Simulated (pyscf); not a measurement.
**Four-centre exchange: HO–AsH₂ + GaH₃ -> HO–AsH–GaH₂ + H₂**

Gas phase, singlet surface, charge 0. Bonds broken: As1–H3, Ga6–H7. Bonds formed: As1–Ga6, H3–H7. PySCF, gas phase, ωB97X-D3(BJ)/def2-SVP geometries.

Transition state (Å):

```xyz
9

As    -1.2288    -1.8742     0.0744
O     -0.8090     0.0986     0.3089
H      0.4688    -1.2762    -1.6806
H     -2.6283    -1.5087    -0.4016
H     -0.3876     0.2829     1.1566
Ga    -0.1126     0.7383    -1.3137
H      1.0462    -0.8395    -2.0244
H     -1.1860     0.7543    -2.4239
H      1.1831     1.5675    -1.0518
```

One imaginary mode, 269i cm⁻¹; descent along it reached the two sides named, in the forms told below.

```json
[
 {"bond": "As1–H3", "change": "breaks", "reactant side (Å)": "1.519", "saddle": "2.514", "product side": "4.1"},
 {"bond": "Ga6–H7", "change": "breaks", "reactant side (Å)": "1.584", "saddle": "2.083", "product side": "2.9"},
 {"bond": "As1–Ga6", "change": "forms", "reactant side (Å)": "3.5", "saddle": "3.2", "product side": "2.413"},
 {"bond": "H3–H7", "change": "forms", "reactant side (Å)": "2.8", "saddle": "0.801", "product side": "0.761"}
]
```

Electronic energies relative to the separated reactants (kcal/mol):

| level | barrier | reaction energy | reverse barrier |
|---|---|---|---|
| ωB97X-D3(BJ)/def2-TZVP | 14.2 | -13.1 | 27.3 |
| PBE/def2-TZVP | 15.9 | -11.2 | 27.1 |
| r²SCAN/def2-TZVP | 15.0 | -12.1 | 27.1 |
| B3LYP-D3(BJ)/def2-TZVP | 15.2 | -9.5 | 24.7 |
| PBE0-D3(BJ)/def2-TZVP | 15.2 | -10.1 | 25.3 |
| M06-2X/def2-TZVP | 9.5 | -13.6 | 23.1 |
| ωB97M-D3(BJ)/def2-TZVP | 16.3 | -8.0 | 24.3 |
| HF/def2-TZVP | 24.8 | +0.7 | 24.1 |

With ωB97M-D3(BJ)/def2-TZVP energies and thermal terms (ideal gas, 1 atm, RRHO with modes under 100 cm⁻¹ raised to 100, one conformer, R ln 2 for chiral ones without a mode under 150 cm⁻¹), in kcal/mol:

```json
[
 {"T (K)": "298", "ΔH‡": "17.0", "ΔG‡": "27.0", "ΔH": "-8.3", "ΔG": "-6.3"},
 {"T (K)": "600", "ΔH‡": "17.9", "ΔG‡": "36.7", "ΔH": "-6.9", "ΔG": "-4.9"},
 {"T (K)": "900", "ΔH‡": "18.8", "ΔG‡": "45.9", "ΔH": "-6.1", "ΔG": "-4.1"},
 {"T (K)": "1200", "ΔH‡": "19.4", "ΔG‡": "54.9", "ΔH": "-5.6", "ΔG": "-3.5"}
]
```

On the reactant side the descent ends in an adduct with a Ga–O contact (not fully relaxed), 18.1 kcal/mol under the separated species and 32.3 kcal/mol under the saddle at ωB97X-D3(BJ)/def2-TZVP. On the product side the descent ends in an adduct with a Ga–O contact (not fully relaxed), 1.1 kcal/mol under the separated species and 28.4 kcal/mol under the saddle at ωB97X-D3(BJ)/def2-TZVP. At the saddle there is also a short Ga–H contact that neither side keeps. The same reactants have a lower exit, to AsH₃ + HO–GaH₂ (barrier +4.8 kcal/mol at ωB97M-D3(BJ)/def2-TZVP, against +16.3 kcal/mol here). HO–AsH–GaH₂ is closed by a dative Ga–O contact. HO–AsH–GaH₂ lies 24.7 kcal/mol over its isomer HO–GaH–AsH₂ (electronic energy, ωB97M-D3(BJ)/def2-TZVP). This is the saddle that the search found; another between the same sides may lie lower. Elements up to Kr have no core potential and no relativistic terms here.
